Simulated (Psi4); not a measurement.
**M06-L/6-31G(d) (spherical functions) run of C4H10S (1-butanethiol)**

What is the vertical singlet–triplet gap of C4H10S (1-butanethiol) at M06-L/6-31G* (spherical functions)? 

The calculation is run with Psi4 1.11.

1 further run of the same task is left out (set aside as unsound or not needed).

## Step 1: The molecule

C4H10S: 15 atoms, total charge 0, spin state singlet. SMILES: `CCCCS`. The shape is that of a PBE0-D4/def2-TZVP optimisation. This is one conformer, not always the lowest.

Bond lengths: C1–C2 1.519 Å, C2–C3 1.521 Å, C3–C4 1.516 Å, C4–S5 1.811 Å, C1–H6 1.093 Å, C1–H7 1.092 Å, C1–H8 1.093 Å, C2–H9 1.096 Å, C2–H10 1.096 Å, C3–H11 1.096 Å, C3–H12 1.095 Å, C4–H13 1.094 Å, C4–H14 1.093 Å, S5–H15 1.343 Å. Some angles: C1–C2–C3 112.7°, C2–C3–C4 112.6°, C3–C4–S5 114.4°, C1–C2–H9 109.7°, C1–C2–H10 109.7°, C3–C2–H9 109.4°, C3–C2–H10 109.2°, C2–C1–H6 111.1°, C2–C1–H7 111.5°, C2–C1–H8 111.1°.

## Step 2: Energy and gradient at M06-L/6-31G(d) (spherical functions)

Input file job.dat:

```
memory 1600 mb

molecule m {
  0 1
  C     -2.177500     0.034500     0.146000
  C     -0.850100     0.015500    -0.592000
  C      0.344200     0.092700     0.347100
  C      1.667600     0.064700    -0.391700
  S      3.123200     0.226900     0.673800
  H     -2.257200    -0.810900     0.834800
  H     -3.021300    -0.019300    -0.545300
  H     -2.287200     0.949500     0.734500
  H     -0.777800    -0.895400    -1.197500
  H     -0.808900     0.852900    -1.298100
  H      0.307500    -0.744500     1.054000
  H      0.289500     1.004100     0.951200
  H      1.740500     0.912500    -1.078900
  H      1.763200    -0.840700    -0.995600
  H      2.922200    -0.893000     1.387000
  symmetry c1
}

set basis 6-31G*
set puream true
set e_convergence 1e-09
set d_convergence 1e-08
set scf_type pk
set dft_radial_points 99
set dft_spherical_points 590

gradient("m06-l")
```

Started as:

```sh
psi4 job.dat job.out -n 1
```

job.out (excerpt; [...] marks lines left out):

```text
[...]
  Running in c1 symmetry.
[...]
  Nuclear repulsion =  223.871496066331815
[...]
  Multiplicity = 1
[...]
  Nalpha       = 25
  Nbeta        = 25
[...]
    Number of basis functions: 94
[...]
   @RKS iter   1:  -556.18357181843999   -2.23275e-01   8.85937e-03 DIIS/ADIIS
[...]
   @RKS iter  12:  -556.58016477005094   -1.43245e-11   9.61150e-09 DIIS
[...]
    Orbital Energies [Eh]
    ---------------------
    Doubly Occupied:
       1A    -88.513462     2A    -10.086168     3A    -10.058798
       4A    -10.057639     5A    -10.047664     6A     -7.880080
       7A     -5.792717     8A     -5.788289     9A     -5.779849
      10A     -0.783468    11A     -0.732412    12A     -0.659274
      13A     -0.582932    14A     -0.551200    15A     -0.449877
      16A     -0.410366    17A     -0.403004    18A     -0.386141
      19A     -0.351014    20A     -0.340556    21A     -0.326762
      22A     -0.311490    23A     -0.298613    24A     -0.287179
      25A     -0.207055
[...]
  @RKS Final Energy:  -556.58016477005094
   => Energetics <=
    Nuclear Repulsion Energy =            223.8714960663318152
    One-Electron Energy =               -1205.8784603626249918
    Two-Electron Energy =                 476.6148666770259865
    DFT Exchange-Correlation Energy =     -51.1880671507837590
    Empirical Dispersion Energy =           0.0000000000000000
    VV10 Nonlocal Energy =                  0.0000000000000000
    Total Energy =                       -556.5801647700509420
[...]
 Multipole Moments:
 ------------------------------------------------------------------------------------
     Multipole            Electronic (a.u.)      Nuclear  (a.u.)        Total (a.u.)
 ------------------------------------------------------------------------------------
 L = 1.  Multiply by 2.5417464519 to convert [e a0] to [Debye]
 Dipole X            :         10.1871320          -10.8419884           -0.6548564
 Dipole Y            :          1.0882627           -1.4146676           -0.3264049
 Dipole Z            :          1.5576181           -1.7447163           -0.1870982
 Magnitude           :                                                    0.7552369
[...]
  -Total Gradient:
     Atom            X                  Y                   Z
    ------   -----------------  -----------------  -----------------
       1       -0.002567916809    -0.000034279471     0.001934146614
       2        0.001207461696    -0.000091196299    -0.002966473235
       3       -0.000070998171     0.000058452335     0.002846234845
       4        0.002143319211    -0.000129354009    -0.000861369036
       5       -0.005144680035    -0.002197892020    -0.002339263025
       6        0.000478450901     0.001773058825    -0.001732371863
       7        0.002061427686     0.000123456072     0.001074083903
       8        0.000534033160    -0.001841275158    -0.001489780533
       9       -0.000263389436     0.002019599524     0.002006418404
      10       -0.000225756973    -0.001783664896     0.002157844198
      11        0.000342127446     0.002060311950    -0.002515486320
      12        0.000299877613    -0.002141378307    -0.002082331507
[...]
```

Wall time 72 s (1 thread of Intel Xeon Platinum 8488C (Sapphire Rapids), shared host); peak memory 0.93 GiB.

## Step 3: The triplet, same level

Input file input.dat:

```
memory 1.6 GB

molecule {
  0 3
  C
  C 1 1.51888
  C 2 1.521256 1 112.6762
  C 3 1.515915 2 112.55551 1 179.63728
  S 4 1.811179 3 114.40897 2 177.46323
  H 1 1.093389 2 111.10775 3 -59.93326
  H 1 1.092149 6 107.7189 2 122.43656
  H 1 1.093431 7 107.72111 6 -115.6861
  H 2 1.096174 1 109.65937 7 -58.08509
  H 2 1.096136 9 106.05318 3 117.66747
  H 3 1.096339 4 109.23005 5 -60.74878
  H 3 1.094796 11 106.15598 4 -117.55679
  H 4 1.093766 3 110.4918 12 -62.39471
  H 4 1.092513 13 106.8125 3 121.03909
  H 5 1.342844 4 96.74584 14 -63.17921
  symmetry c1
}

set {
  basis                6-31G*
  reference            uks
  puream               true
  e_convergence        1e-09
  d_convergence        1e-08
  scf_type             pk
  dft_radial_points    99
  dft_spherical_points 590
  maxiter              200
}

e, wfn = gradient("m06-l", return_wfn=True)
oeprop(wfn, "LOWDIN_CHARGES", "WIBERG_LOWDIN_INDICES", "DIPOLE")
```

Started as:

```sh
psi4 input.dat output.dat -n 1
```

output.dat (excerpt; [...] marks lines left out):

```text
[...]
  Running in c1 symmetry.
[...]
  Nuclear repulsion =  223.871490979575896
[...]
  Multiplicity = 3
[...]
  Nalpha       = 26
  Nbeta        = 24
[...]
    Number of basis functions: 94
[...]
   @UKS iter   1:  -555.90481459355738    5.54817e-02   9.58701e-03 DIIS/ADIIS
[...]
   @UKS iter  15:  -556.37788344076648   -1.00044e-11   8.70267e-09 DIIS
[...]
   @S^2 Observed:                2.003623183E+00
[...]
  @UKS Final Energy:  -556.37788344076648
   => Energetics <=
    Nuclear Repulsion Energy =            223.8714909795758956
    One-Electron Energy =               -1204.8933615268356334
    Two-Electron Energy =                 475.8183831940370965
    DFT Exchange-Correlation Energy =     -51.1743960875438333
    Empirical Dispersion Energy =           0.0000000000000000
    VV10 Nonlocal Energy =                  0.0000000000000000
    Total Energy =                       -556.3778834407664817
[...]
  -Total Gradient:
     Atom            X                  Y                   Z
    ------   -----------------  -----------------  -----------------
       1        0.000356654595     0.000499906106    -0.002189286960
       2        0.000804906287     0.000894405414     0.003410394118
       3       -0.005403863112    -0.003449305781     0.001346314424
       4       -0.012006785905    -0.029292245740     0.022800630342
       5        0.083469666479     0.040042389310    -0.065401248814
       6       -0.001883178521     0.001120308168     0.001180987039
       7        0.000065247799    -0.002177631928     0.001191687506
       8        0.001842705821     0.001055143261     0.001381552790
       9       -0.001668326057    -0.000767105475    -0.001656040558
      10        0.001598598484    -0.001537405908    -0.001209297657
      11       -0.004239984419     0.003465165467     0.000541652397
      12        0.004776194164     0.001876275791     0.001637894459
[...]
```

Wall time 2 min (1 thread of Intel Xeon Platinum 8488C (Sapphire Rapids), shared host); peak memory 0.92 GiB.

## Step 4: Summary of results

Level: M06-L/6-31G* (spherical functions).

```
                                        quantity          value
                           singlet: total energy  -556.58016 Eh
                          singlet: dipole moment         1.92 D
                            singlet: HOMO energy       -5.63 eV
                            singlet: LUMO energy        0.42 eV
                          singlet: HOMO–LUMO gap        6.06 eV
               singlet: largest force on an atom     0.312 eV/Å
                           triplet: total energy  -556.37788 Eh
                          triplet: dipole moment         1.89 D
     triplet: HOMO energy (highest over α and β)       -0.52 eV
                                   triplet: ⟨S²⟩          2.004
               triplet: largest force on an atom     5.829 eV/Å
vertical energy of the triplet above the singlet       5.504 eV
```

At this shape the triplet lies 5.50 eV (531 kJ/mol) above the singlet. The largest force (singlet) is 0.31 eV/Å: the shape isn't a stationary point for this species at this level.
